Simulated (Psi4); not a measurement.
# AlH (SMILES [AlH]): B2PLYP/cc-pwCVTZ (density fitting, density fitting for correlation, sweep point 5)

Aim: the vertical ionisation energy of AlH at B2PLYP/cc-pwCVTZ (density fitting, density fitting for correlation, sweep point 5), from 2 runs. 

Program for the calculation: Psi4 1.11.

### 1 The structure to begin with

AlH: 2 atoms, total charge 0, spin state singlet. SMILES: `[AlH]`. Geometry: a GFN2-xTB relaxation, a rough one for these elements and not checked as a minimum.

Bond lengths: Al1–H2 1.613 Å.

### 2 A single-point energy at B2PLYP/cc-pwCVTZ (density fitting, density fitting for correlation, sweep point 5)

Input file input.inp:

```
memory 1600 MB

molecule {
  0 1
  Al     0.000000     0.000000     0.000000
  H      0.000000     0.000000     1.613470
  symmetry c1
}

set {
  puream true
  scf_type df
  dft_radial_points 99
  dft_spherical_points 590
  num_frozen_docc 0
}

result = energy("b2plyp/cc-pwCVTZ")
```

Launch:

```
psi4 -n 1 input.inp input.out
```

input.out:

```text
[...]
  Running in c1 symmetry.
[...]
  Nuclear repulsion =    4.263670064339592
[...]
  Multiplicity = 1
[...]
  Nalpha       = 7
  Nbeta        = 7
[...]
    Number of basis functions: 73
[...]
   @DF-RKS iter   1:  -242.83376811891867   -4.32872e-01   2.67545e-03 DIIS/ADIIS
[...]
   @DF-RKS iter   6:  -242.84490495079760   -2.23311e-08   4.05797e-07 DIIS
[...]
    Orbital Energies [Eh]
    ---------------------
    Doubly Occupied:
       1A    -57.059288     2A     -4.452238     3A     -2.905154
       4A     -2.905154     5A     -2.900696     6A     -0.424281
       7A     -0.240838
[...]
  @DF-RKS Final Energy:  -242.84490495079760
   => Energetics <=
    Nuclear Repulsion Energy =              4.2636700643395917
    One-Electron Energy =                -345.9629683570920520
    Two-Electron Energy =                 107.9065038606265290
    DFT Exchange-Correlation Energy =      -9.0521105186716273
    Empirical Dispersion Energy =           0.0000000000000000
    VV10 Nonlocal Energy =                  0.0000000000000000
    Total Energy =                       -242.8449049507975985
[...]
 Multipole Moments:
 ------------------------------------------------------------------------------------
     Multipole            Electronic (a.u.)      Nuclear  (a.u.)        Total (a.u.)
 ------------------------------------------------------------------------------------
 L = 1.  Multiply by 2.5417464519 to convert [e a0] to [Debye]
 Dipole X            :         -0.0000000            0.0000000           -0.0000000
 Dipole Y            :          0.0000000            0.0000000            0.0000000
 Dipole Z            :         -1.4856032            1.5119950            0.0263918
 Magnitude           :                                                    0.0263918
[...]
```

It took 5.4 s on 1 thread of AMD EPYC 7R43 (Zen 3), shared host; peak memory 0.48 GiB.

### 3 The doublet cation at the same level

Input file input.in:

```
memory 1600 mb

molecule {
  1 2
  Al     0.000000     0.000000     0.000000
  H      0.000000     0.000000     1.613470
  symmetry c1
}

set reference uks
set puream true
set scf_type df
set dft_radial_points 99
set dft_spherical_points 590
set num_frozen_docc 0
set maxiter 150

energy("b2plyp/cc-pwCVTZ")
print_variables()
```

Launch:

```
psi4 input.in input.out -n 1
```

input.out:

```text
[...]
  Running in c1 symmetry.
[...]
  Nuclear repulsion =    4.263670064339592
[...]
  Multiplicity = 2
[...]
  Nalpha       = 7
  Nbeta        = 6
[...]
    Number of basis functions: 73
[...]
   @DF-UKS iter   1:  -242.53333404112104   -1.32438e-01   2.46608e-03 DIIS/ADIIS
[...]
   @DF-UKS iter   8:  -242.55631839440778   -2.58886e-07   5.42173e-07 DIIS
[...]
   @S^2 Observed:                7.659550019E-01
[...]
    Orbital Energies [Eh]
    ---------------------
    Alpha Occupied:
       1A    -57.391670     2A     -4.780777     3A     -3.232068
       4A     -3.232068     5A     -3.231551     6A     -0.727196
       7A     -0.554154
    Alpha Virtual:
       8A     -0.270569     9A     -0.270569    10A     -0.140330
      11A     -0.073499    12A     -0.040828    13A     -0.040828
      14A     -0.023181    15A     -0.023181    16A     -0.007701
      17A      0.024440    18A      0.024440    19A      0.124903
      20A      0.226703    21A      0.456370    22A      0.456370
      23A      0.487900    24A      0.487900    25A      0.493325
[...]
  @DF-UKS Final Energy:  -242.55631839440778
   => Energetics <=
    Nuclear Repulsion Energy =              4.2636700643395917
    One-Electron Energy =                -341.5895850477356248
    Two-Electron Energy =                 103.7059826985900486
    DFT Exchange-Correlation Energy =      -8.9363861096017843
    Empirical Dispersion Energy =           0.0000000000000000
    VV10 Nonlocal Energy =                  0.0000000000000000
    Total Energy =                       -242.5563183944077821
[...]
 Multipole Moments:
 ------------------------------------------------------------------------------------
     Multipole            Electronic (a.u.)      Nuclear  (a.u.)        Total (a.u.)
 ------------------------------------------------------------------------------------
 L = 1.  Multiply by 2.5417464519 to convert [e a0] to [Debye]
 Dipole X            :          0.0000000            0.0000000            0.0000000
 Dipole Y            :         -0.0000000            0.0000000           -0.0000000
 Dipole Z            :         -1.6798057            1.5119950           -0.1678107
 Magnitude           :                                                    0.1678107
[...]
```

Run time: 6.6 s. Hardware: 1 thread of AMD EPYC 7R43 (Zen 3), shared host; peak memory 0.49 GiB.

### 4 What came out

At B2PLYP/cc-pwCVTZ (density fitting, density fitting for correlation, sweep point 5):

| quantity | value |
| --- | --- |
| singlet AlH: total energy | -242.94735 Eh |
| singlet AlH: HOMO energy (SCF part's orbitals) | -6.55 eV |
| singlet AlH: LUMO energy (SCF part's orbitals) | -0.75 eV |
| singlet AlH: HOMO–LUMO gap (SCF part's orbitals) | 5.81 eV |
| doublet cation: total energy | -242.64839 Eh |
| doublet cation: HOMO energy (SCF part's orbitals) (highest over α and β) | -15.08 eV |
| doublet cation: LUMO energy (SCF part's orbitals) (lowest over α and β) | -9.17 eV |
| doublet cation: ⟨S²⟩ | 0.766 |
| vertical ionisation energy (to the doublet cation) | 8.135 eV |

In words: Removing an electron at fixed nuclei costs 8.14 eV (785 kJ/mol). −ε(HOMO) before ionisation, 6.55 eV, is 1.58 eV below this ionisation energy.
